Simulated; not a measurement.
# doublet [SF2]+: levels of theory compared

Wanted: a comparison of 6 runs (UHF/STO-3G, U-r2SCAN/STO-3G, U-revPBE/STO-3G, UBHLYP/STO-3G, UCAM-B3LYP/STO-3G, UBCCD(T)/STO-3G) of doublet [SF2]+. 

The results are computed with an electronic-structure code.

33 further runs of the same task are left out: 8 that didn't finish, 25 set aside as unsound or not needed.

## 1. The system as given

[SF2]+: 3 atoms, total charge +1, spin state doublet. SMILES of the parent species: `FSF`. The shape is that of a GFN2-xTB optimisation. That shape belongs to the parent species and isn't relaxed for this state.

Bond lengths: F1–S2 1.632 Å, S2–F3 1.632 Å. Angles: F1–S2–F3 97.2°.

## 2. The energy at UHF/STO-3G (run 1)

Contents of molecule.yaml:

```yaml
crystal:
  periodic: [false, false, false]
  atoms:
    - {symbol: F, position_ang: [0.454740, 1.131520, 0.375070]}
    - {symbol: S, position_ang: [-0.626960, 0.131720, -0.328340]}
    - {symbol: F, position_ang: [0.172220, -1.263230, -0.046730]}
basis:
  gaussian:
    orbitals: STO-3G
total_charge: 1
magnetization:
  spin_polarized: true
  initial_magnetization: 1
hamiltonian:
  xc: hf
accuracy: high
```

Launch:

```console
$ dft run molecule.yaml --threads 1 --pin off --max-ram 2610MiB --events-out events.jsonl --progress --plain --runs-dir runs
```

Output:

```text
Warning: RAYON_NUM_THREADS=1 ignored (pool sized by the plan → 1); use --threads N
Functional definition: HF
  name "HF"
  exchange = exact_x
  correlation = 0
334 factors; integrals over basis functions are off by at most 3.5e-8 eV
mean field evaluation 1: about -16018.9063 eV, gradient 2.4e1 eV
mean field evaluation 2: about -16019.0015 eV, gradient 2.4e1 eV
mean field evaluation 4: about -16024.9661 eV, gradient 2.1e0 eV
mean field evaluation 8: about -16025.1659 eV, gradient 2.8e-1 eV
mean field evaluation 16: about -16025.1686 eV, gradient 7.4e-9 eV
mean field -16025.16860688 eV, -588.9140840532 hartree, gradient 1.1e-8 eV, S^2 0.796462; 0 other end points of the search recorded, 0 dependent functions left out
reference -16025.16860688 eV, -588.9140840532 hartree; 17, 16 occupied and 2, 3 virtual orbitals, 334 factors
Total energy: -16025.16860688 eV, -588.9140840532 hartree
```

Wall time 0.14 s (1 thread of Arm Neoverse V1, shared host).

## 3. The energy at U-r2SCAN/STO-3G (run 2)

Edit molecule.yaml of step 2 so:

```diff
@@ -1 +1,4 @@
+basis:
+  gaussian:
+    orbitals: STO-3G
 crystal:
@@ -6,5 +9,2 @@
     - {symbol: F, position_ang: [0.172220, -1.263230, -0.046730]}
-basis:
-  gaussian:
-    orbitals: STO-3G
 total_charge: 1
@@ -14,3 +14,3 @@
 hamiltonian:
-  xc: hf
+  xc: {name: r2SCAN}
 accuracy: high
```

Launch:

```console
$ dft run molecule.yaml --threads 1 --pin off --max-ram 2610MiB --events-out events.jsonl --progress --plain --runs-dir runs
```

Output:

```text
Warning: RAYON_NUM_THREADS=1 ignored (pool sized by the plan → 1); use --threads N
Functional definition: r2SCAN
  name "r2SCAN"
  parameter k0 = 0.174
  parameter k1 = 0.065
  parameter a1 = 4.9479
  exchange = r2scan_x(k0 = k0, k1 = k1, a1 = a1)
  correlation = r2scan_c
334 factors; integrals over basis functions are off by at most 3.5e-8 eV
mean field evaluation 1: about -16053.1217 eV, gradient 2.8e1 eV
mean field evaluation 2: about -16033.2118 eV, gradient 5.3e1 eV
mean field evaluation 4: about -16059.7225 eV, gradient 1.2e0 eV
mean field evaluation 8: about -16059.6816 eV, gradient 4.7e-2 eV
mean field evaluation 16: about -16059.6816 eV, gradient 1.5e-6 eV
mean field -16059.68162080 eV, -590.1824139211 hartree, gradient 2.0e-8 eV, S^2 0.750351; 0 other end points of the search recorded, 0 dependent functions left out
reference -16059.68162103 eV, -590.1824139297 hartree; 17, 16 occupied and 2, 3 virtual orbitals, 334 factors
Total energy: -16059.68162103 eV, -590.1824139297 hartree
```

Run time: 4.2 s. Hardware: 1 thread of Arm Neoverse V1, shared host; peak memory 0.2 GiB.

## 4. The energy at U-revPBE/STO-3G (run 3)

Contents of in.yaml:

```yaml
crystal:
  periodic: [false, false, false]
  atoms:
    - {symbol: F, position_ang: [0.454740, 1.131520, 0.375070]}
    - {symbol: S, position_ang: [-0.626960, 0.131720, -0.328340]}
    - {symbol: F, position_ang: [0.172220, -1.263230, -0.046730]}
basis:
  gaussian: {orbitals: STO-3G}
magnetization: {spin_polarized: true, initial_magnetization: 1}
hamiltonian: {xc: {name: revPBE}}
accuracy: high
total_charge: 1
```

Launch:

```console
$ dft run in.yaml --threads 1 --pin off --max-ram 2610MiB --events-out events.jsonl --progress --plain --runs-dir runs
```

Output:

```text
Warning: RAYON_NUM_THREADS=1 ignored (pool sized by the plan → 1); use --threads N
Functional definition: revPBE
  name "revPBE"
  parameter kappa = 1.245
  parameter beta = 0.06672455060314922
  exchange = pbe_x(kappa = kappa, mu = beta*pi^2/3)
  correlation = pbe_c(beta = beta)
334 factors; integrals over basis functions are off by at most 3.5e-8 eV
mean field evaluation 1: about -16051.6476 eV, gradient 2.8e1 eV
mean field evaluation 2: about -16028.7158 eV, gradient 5.5e1 eV
mean field evaluation 4: about -16058.2565 eV, gradient 2.3e0 eV
mean field evaluation 8: about -16058.2673 eV, gradient 7.9e-2 eV
mean field evaluation 16: about -16058.2673 eV, gradient 1.5e-7 eV
mean field -16058.26734877 eV, -590.1304403828 hartree, gradient 1.3e-8 eV, S^2 0.750156; 0 other end points of the search recorded, 0 dependent functions left out
reference -16058.26734981 eV, -590.1304404211 hartree; 17, 16 occupied and 2, 3 virtual orbitals, 334 factors
Total energy: -16058.26734981 eV, -590.1304404211 hartree
```

It took 1.4 s on 1 thread of Arm Neoverse V1, shared host; peak memory 0.12 GiB.

Runs 4 to 5 aren't shown in full; the table further down has their settings and results.

## 5. The energy at UBCCD(T)/STO-3G (run 6)

Contents of in.yaml:

```yaml
crystal:
  periodic: [false, false, false]
  atoms:
    - {symbol: F, position_ang: [0.454740, 1.131520, 0.375070]}
    - {symbol: S, position_ang: [-0.626960, 0.131720, -0.328340]}
    - {symbol: F, position_ang: [0.172220, -1.263230, -0.046730]}
basis:
  gaussian:
    orbitals: STO-3G
total_charge: 1
magnetization:
  spin_polarized: true
  initial_magnetization: 1
correlation:
  method: bccd_t
  frozen_orbitals: {F: 1, S: 5}
accuracy: high
scf:
  omitted_lower_state_checks: [cluster_reference, increment]
```

Launch:

```console
$ dft run in.yaml --threads 1 --pin off --max-ram 2610MiB --events-out events.jsonl --progress --plain --runs-dir runs
```

Output, shortened:

```text
Warning: RAYON_NUM_THREADS=1 ignored (pool sized by the plan → 1); use --threads N
[... 2 set-up lines as earlier in the session ...]
[...]
334 factors; integrals over basis functions are off by at most 3.5e-8 eV
[...]
mean field -16025.16860688 eV, -588.9140840532 hartree, gradient 1.1e-8 eV, S^2 0.796462; 3 other end points of the search recorded, 0 dependent functions left out
7 core orbitals not correlated: weight in the atoms' cores, before any rotation towards them, 1.000 or more for the frozen orbitals, at most 0.000 for the correlated occupied ones
reference -16025.16860688 eV, -588.9140840532 hartree; 10, 9 occupied and 2, 3 virtual orbitals, 334 factors
second order -2.20771132 eV of doubles, -0.00000000 eV of singles
cycle   1  -2.72418848 eV  change   -5.2e-1 eV  update   1.1e-1
[...]
cycle  29  -3.13679934 eV  change    1.5e-9 eV  update   1.9e-9
perturbative correction -0.25807269 eV, -0.0094839964 hartree
Total energy: -16028.56347890 eV, -589.0388432991 hartree
Checks for a lower state left out: cluster_reference, increment
```

Run time: 0.46 s. Hardware: 1 thread of Arm Neoverse V1, shared host.

## 6. All runs side by side

```
run              level  frozen core orbitals  energy (Eh)   ⟨S²⟩  wall time
  1         UHF/STO-3G                     –  -588.914084  0.796     0.14 s
  2    U-r2SCAN/STO-3G                     –  -590.182414  0.750      4.2 s
  3    U-revPBE/STO-3G                     –  -590.130440  0.750      1.4 s
  4      UBHLYP/STO-3G                     –  -590.173207  0.751      1.4 s
  5  UCAM-B3LYP/STO-3G                     –  -590.138485  0.750      1.7 s
  6    UBCCD(T)/STO-3G                     7  -589.038843  0.796     0.46 s
```

## 7. Summary of results

```
                                          quantity          value
                               run 6: total energy  -589.03884 Eh
run 6: correlation energy (7 core orbitals frozen)     -124.8 mEh
                             run 6: (T) correction      -9.48 mEh
          run 6: ⟨S²⟩ of the reference determinant          0.796
```

What this shows: Totals of different functionals can't be ranked against each other. In runs 1, 2, 3, 4, 5, 6 the basis is minimal, so the values are rough. All runs together took 9.3 s, the longest 4.2 s.
